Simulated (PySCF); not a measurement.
# H$_{2}$Al–P, triplet: vertical spin and charge gaps

Geometry (PBE0/def2-TZVP stationary point for this spin, not checked as a minimum):

```tsv
atom	x (Å)	y (Å)	z (Å)
Al	0.0000	0.0000	1.1792
P	0.0000	0.0000	-1.1552
H	0.0000	1.3785	1.9666
H	0.0000	-1.3785	1.9666
```

Basis 6-31G; PySCF 2.14.0. Correlated methods freeze the noble-gas cores. Prefix R: restricted or restricted open-shell reference; prefix U: unrestricted.

Gaps are energies of the second state less the first, at fixed atoms, for a selection of the levels run; mean-field and cluster levels share one orbital occupation for each state, and full CI takes the lowest of the symmetries tried.

Removing an electron, to the quartet: 8.445 eV at RCCSDT.

| level | gap (eV) | error (meV) |
| --- | --- | --- |
| RHF | 8.109 | -336 |
| UHF | 8.138 | -307 |
| RMP2 | 8.433 | -12 |
| UMP2 | 8.432 | -13 |
| RCCSD | 8.438 | -7 |
| UCCSD | 8.438 | -7 |
| RCCSD(T) | 8.445 | 0 |
| UCCSD(T) | 8.445 | 0 |
| UCCSDT | 8.445 | 0 |
| PBE | 9.265 | 820 |
| r2SCAN | 9.271 | 826 |
| PBE0 | 9.308 | 863 |
| B3LYP | 9.371 | 926 |
| wB97M-V | 9.285 | 840 |
| B2PLYP | 9.044 | 599 |

Quintet less triplet: 3.539 eV at RCCSDT.

```
   level  gap (eV)  error (meV)
     RHF     3.385         -154
     UHF     3.390         -149
    RMP2     3.615           76
    UMP2     3.618           79
   RCCSD     3.536           -3
   UCCSD     3.537           -2
RCCSD(T)     3.540            1
UCCSD(T)     3.540            1
  UCCSDT     3.539            0
     PBE     3.697          158
  r2SCAN     3.686          147
    PBE0     3.789          250
   B3LYP     3.946          407
 wB97M-V     4.066          527
  B2PLYP     3.911          372
```

In so small a basis the reference is far from its limit while semilocal and hybrid functionals are nearer theirs (RPA and double hybrids share much of the reference's basis error), so the functionals' errors here hold much of the reference's basis and frozen-core error, which can add to them or hide them.

Full CI isn't at hand for all of this; RCCSDT serves as the reference. It lacks quadruple excitations, which often exceed the step from CCSD(T) to CCSDT. The frozen core follows each run's orbitals, which can shift R against U totals by a few meV.

Cost: 59 timed runs behind this (inputs of 4 atoms) took 0.32 to 20 s of wall time each (median 2.7 s), on one thread of AMD EPYC 7B13 (Zen 3). Among them: CCSD(T)/6-31G (10 runs), 0.32 to 0.61 s each; CCSDT/6-31G (9 runs), 6.2 to 16 s each. The times give a sense of scale, and aren't a controlled comparison. The hosts were shared with other jobs.
